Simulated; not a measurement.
## What each rung costs, and what it gives

Saddle point of CH$_{3}$NOS, singlet (CH₃NOS ([NH2][C]([O])[SH]) → CH₃NOS ([NH][C]([OH])[SH]); bonds formed: H1–O5; bonds broken: H1–N2), PBE0-D4/def2-TZVP structure:

```xyz
7
angstrom
H -0.8172 -1.3262 -0.0946
N -0.3559 -0.6807 0.9707
C -0.0053 -0.0004 -0.0817
S 0.8996 1.4839 -0.1322
O -0.4435 -0.6108 -1.1192
H -0.1480 -0.4384 1.9274
H 0.8703 1.5725 -1.4705
```

Barriers are electronic and count from the start structure reached by relaxing down the imaginary mode.

Computed with an electronic-structure code (basis: as named in each row); correlated methods freeze the cores. B3LYP uses VWN-RPA correlation. Extrapolation: Hartree–Fock as exp(−7.88 √X), correlation as X^−2.97.

Times are rough, for one single point on 2 threads of a shared host (Arm Neoverse V1).

The estimate by CCSD(T) at an estimated basis limit (MP2 extrapolated from triple and quadruple zeta, plus CCSD(T) − MP2 in triple zeta) is 2.084 eV.

```
      method       basis  time (s)  barrier (eV)  method less estimate
          HF      STO-3G   under 1         2.841                 0.757
      PBE-D4      STO-3G   under 1         1.476                -0.607
       SPW92    def2-SVP   under 1         1.697                -0.387
    B3LYP-D4       6-31G   under 1         2.492                 0.409
      PBE-D4    def2-SVP   under 1         1.867                -0.216
     PBE0-D4    def2-SVP         1         2.059                -0.025
       SPW92  def2-TZVPP         1         1.730                -0.354
      PBE-D4  def2-TZVPP         2         1.899                -0.185
     BLYP-D4  def2-TZVPP         2         2.018                -0.066
     CCSD(T)    def2-SVP         2         2.144                 0.060
    BHLYP-D4  def2-TZVPP         2         2.331                 0.247
     PBE0-D4  def2-TZVPP         2         2.061                -0.022
    B3LYP-D4  def2-TZVPP         2         2.136                 0.053
CAM-B3LYP-D4  def2-TZVPP         2         2.147                 0.063
   r2SCAN-D4  def2-TZVPP         4         2.041                -0.043
  r2SCAN0-D4  def2-TZVPP         4         2.144                 0.060
      B2PLYP  def2-TZVPP         4         2.112                 0.028
    PBE-QIDH  def2-TZVPP         4         2.114                 0.030
  RPA on PBE  def2-TZVPP         4         2.039                -0.044
     wB97M-V    def2-SVP         4         2.073                -0.011
     wB97X-V  def2-TZVPP         6         2.139                 0.056
      B97M-V  def2-TZVPP         7         2.155                 0.071
     wB97M-V  def2-TZVPP         8         2.097                 0.014
         MP2  def2-QZVPP        13         2.027                -0.057
     CCSD(T)  def2-TZVPP        43         2.093                 0.009
```

All methods are single points on the PBE0-D4 structures.

T1 diagnostic: at most 0.018.

Labels in which every atom is bracketed show which atoms are joined, not bond orders.
